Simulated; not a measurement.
Basis-set extrapolation for `C=C(C=N)OC` (PBE0-D4/def2-TZVP geometry, frozen core). Multiplicity 1, RHF reference.

```
                      def2-TZVPP   def2-QZVPP
                 HF  -284.916504  -284.929417
    MP2 correlation    -1.087294    -1.161807
CCSD(T) correlation    -1.174827      not run
```

Energies in hartree. Use E(X) = E(∞) + A·exp(−7.88·√X) for Hartree–Fock and E(X) = E(∞) + B·X^(−2.97) for correlation, with X = 3 and 4, and add CCSD(T) minus MP2 of the smaller set to the MP2 limit.

Question: What is the CCSD(T) energy at the basis-set limit?

Answer: HF limit: -284.929417 + (-0.012913) × 0.13774 = -284.93120. MP2 limit: -1.161807 + (-0.074513) × 0.74074 = -1.21700. Higher-order term: -1.174827 − (-1.087294) = -0.08753. Total: -286.23573 hartree, 379.1 kJ/mol below CCSD(T)/def2-TZVPP.

Wall times of runs on this molecule (13 atoms): PBE0-D4/def2-TZVPP single point, 3.3 s; CCSD(T)/def2-TZVPP single point, 6.1 min. They ran on 4 threads of Arm Neoverse V1. The hosts were shared with other jobs. The program was a development build.
